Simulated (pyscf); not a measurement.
## 1,1-elimination: H₃C–AlH–CH₃ → ethane (H₃C–CH₃) + AlH [singlet]

Gas phase, singlet surface, charge 0. Bonds broken: C1–Al2, Al2–C3. Bonds formed: C1–C3. Optimised with ωB97X-D3(BJ)/def2-SVP in PySCF. Correlated levels are frozen-core, on RHF or UHF. ΔMP2 is the change of the MP2 total energy from the triple- to the quadruple-zeta basis.

Transition state (Å):

```xyz
10

C     -1.1755     0.8488     0.2258
Al     0.8431     0.3706     0.1498
C     -1.1727    -1.2119    -0.9182
H     -1.7350     1.2941    -0.6076
H     -1.8777     0.4280     0.9579
H     -0.7080     1.7326     0.7574
H      1.6491     1.5811     0.8984
H     -0.7091    -1.5660     0.0025
H     -0.5557    -0.6610    -1.6280
H     -1.9368    -1.8775    -1.3595
```

One imaginary mode, 663i cm⁻¹; descent along it reached the two sides named.

| bond | change | reactant side (Å) | saddle | product side |
|---|---|---|---|---|
| C1–Al2 | breaks | 1.960 | 2.076 | 3.6 |
| Al2–C3 | breaks | 1.960 | 2.8 | 3.7 |
| C1–C3 | forms | 3.4 | 2.357 | 1.528 |

Electronic energies relative to the reactant's lowest minimum found (kcal/mol):

```
level                             barrier  reaction energy  reverse barrier
--------------------------------  -------  ---------------  ---------------
ωB97X-D3(BJ)/def2-TZVP              126.4            +42.0             84.4
PBE/def2-TZVP                       104.0            +36.6             67.4
r²SCAN/def2-TZVP                    113.7            +42.8             70.9
B3LYP-D3(BJ)/def2-TZVP              111.8            +36.0             75.7
PBE0-D3(BJ)/def2-TZVP               115.2            +38.5             76.7
M06-2X/def2-TZVP                    119.9            +37.4             82.5
ωB97M-D3(BJ)/def2-TZVP              120.0            +36.3             83.7
HF/def2-TZVP                        142.7            +30.0            112.6
MP2/def2-QZVPP                      118.2            +41.4             76.8
CCSD/def2-TZVPP                     118.2            +34.0             84.2
CCSD(T)/def2-TZVPP                  109.4            +35.4             74.0
CCSD(T)/def2-TZVPP + ΔMP2(QZVPP)    110.0            +36.8             73.2
```

With CCSD(T)/def2-TZVPP + ΔMP2(QZVPP) energies and thermal terms (ideal gas, 1 atm, RRHO with modes under 100 cm⁻¹ raised to 100, one conformer, R ln 2 for chiral ones without a mode under 150 cm⁻¹), in kcal/mol:

```
T (K)    ΔH‡    ΔG‡     ΔH     ΔG
-----  -----  -----  -----  -----
298    108.4  109.3  +37.8  +30.7
600    108.1  110.3  +36.5  +24.0
900    107.7  111.4  +35.2  +18.1
1200   107.2  112.8  +34.1  +12.6
```

The same reactants have a lower exit, to CH₄ + H₃C–Al [singlet] (barrier +76.5 kcal/mol at ωB97M-D3(BJ), against +120.0 kcal/mol here). This is the saddle that the search found; another between the same sides may lie lower. One closed-shell reference is unstable to symmetry breaking; treat the single-reference values with care. The CCSD(T) − MP2 part came from the unnamed code, without density fitting, on the same reference. The largest closed-shell T1 diagnostic is 0.034, which may signal static correlation.
